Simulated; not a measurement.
Program: an electronic-structure code.

Input file:

```yaml
crystal:
  periodic: [false, false, false]
  atoms:
    - { symbol: B, position_ang: [-1.175074, 1.074445, -1.425613] }
    - { symbol: Si, position_ang: [0.192765, 0.832227, -0.033573] }
    - { symbol: Si, position_ang: [0.70906, -1.210706, 1.018368] }
    - { symbol: H, position_ang: [-1.828464, 0.139501, -1.796101] }
    - { symbol: H, position_ang: [-1.361039, 2.15296, -1.914514] }
    - { symbol: H, position_ang: [1.012641, 1.978623, 0.423793] }
    - { symbol: H, position_ang: [2.098136, -1.627768, 0.704098] }
    - { symbol: H, position_ang: [-0.230356, -2.249974, 0.531964] }
    - { symbol: H, position_ang: [0.582331, -1.089308, 2.491579] }
magnetization:
  spin_polarized: true
  initial_magnetization: 1
basis:
  gaussian: { orbitals: def2-SVP }
hamiltonian:
  xc: hf
neb:
  order_check: false
  images: 5
  f_tol: 0.05
  max_iterations: 8
  final_atoms:
    - { symbol: H, position_ang: [0.29905297, -1.35508515, 2.54951571] }
    - { symbol: H, position_ang: [0.13337915, -2.22645297, 0.29458022] }
    - { symbol: H, position_ang: [2.21397862, -1.26617327, 1.08393647] }
    - { symbol: H, position_ang: [0.37250404, 0.94766216, -1.18069566] }
    - { symbol: H, position_ang: [-1.12189721, 2.41195232, -1.58554813] }
    - { symbol: H, position_ang: [-1.62891656, 0.37282452, -1.60314761] }
    - { symbol: Si, position_ang: [0.73680249, -1.17353987, 1.14476319] }
    - { symbol: Si, position_ang: [0.02424795, 0.98429171, 0.4387166] }
    - { symbol: B, position_ang: [-1.02915145, 1.30452055, -1.14211979] }
  initial_path: idpp
```

Command:

```bash
$ dft run input.yaml --threads 2 --pin off --max-ram 3072MiB --backend cpu --events-out ev --progress --plain --runs-dir out
```

Question: Does this input run?

Answer: The program refused the input.

```
Error: 6 input errors — fix all and re-run
  1. invalid value for `neb.final_atoms`: atom 0 is H but atom 0 of crystal.atoms is B — the final endpoint must list the same atoms in the same order
  2. invalid value for `neb.final_atoms`: atom 1 is H but atom 1 of crystal.atoms is Si — the final endpoint must list the same atoms in the same order
  3. invalid value for `neb.final_atoms`: atom 2 is H but atom 2 of crystal.atoms is Si — the final endpoint must list the same atoms in the same order
  4. invalid value for `neb.final_atoms`: atom 6 is Si but atom 6 of crystal.atoms is H — the final endpoint must list the same atoms in the same order
  5. invalid value for `neb.final_atoms`: atom 7 is Si but atom 7 of crystal.atoms is H — the final endpoint must list the same atoms in the same order
  6. invalid value for `neb.final_atoms`: atom 8 is B but atom 8 of crystal.atoms is H — the final endpoint must list the same atoms in the same order
```

Timing: the run behind this (9 atoms in its input) lasted 0.03 s of wall time on 2 threads of AMD EPYC 9R14 (Zen 4). The host was shared with other jobs. The program was a development build.
